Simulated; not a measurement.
in.yaml

```yaml
crystal:
  periodic: [false, false, false]
  atoms:
    - {symbol: B, position_ang: [0.086833, 0.081213, 0.777599]}
    - {symbol: C, position_ang: [-0.078041, -0.115790, -0.578426]}
    - {symbol: H, position_ang: [-0.001420, 0.508692, -1.447823]}
basis:
  gaussian: {orbitals: 6-31G}
correlation: {active_space: {window: {electrons: 2, orbitals: 2}, states: [{multiplicity: 1, irrep: Sigma, weights: [1]}]}}
```

```sh
$ dft run in.yaml --threads 1 --pin off --events-out ev --progress --plain --max-ram 2393MiB
```

Question: How does this run end?

Answer: Stopped by an error. The input was made wrong on purpose (irrep not in the group), so the run isn't a sound calculation of what was asked.
```
the irreps are read with x along [0.081, -0.020, 0.997], y along [-0.236, -0.972, 0.000] and z along [0.968, -0.235, -0.084] of the geometry given
451 factors; integrals over basis functions are off by at most 1.8e-7 eV
mean field evaluation 1: about -1706.7297 eV, gradient 2.7e1 eV
mean field evaluation 2: about -1706.7323 eV, gradient 2.7e1 eV
mean field evaluation 4: about -1709.5485 eV, gradient 3.2e0 eV
mean field evaluation 8: about -1709.7783 eV, gradient 3.9e-1 eV
mean field evaluation 16: about -1709.3836 eV, gradient 1.4e0 eV
mean field evaluation 32: about -1709.7047 eV, gradient 1.3e0 eV
mean field -1709.78593081 eV, -62.8334740226 hartree, gradient 1.5e-6 eV, S^2 0.000000; 7 other end points of the search recorded, 0 dependent functions left out
reference -1709.78593081 eV, -62.8334740226 hartree; 6, 6 occupied and 14, 14 virtual orbitals, 451 factors
Error: the irrep Sigma is not accepted for these orbitals, which take A', A'', or 1 to 2
```

The run behind this (3 atoms in its input) lasted 0.21 s of wall time on one thread of AMD EPYC 7B13. The host was shared, and the program was a development build.
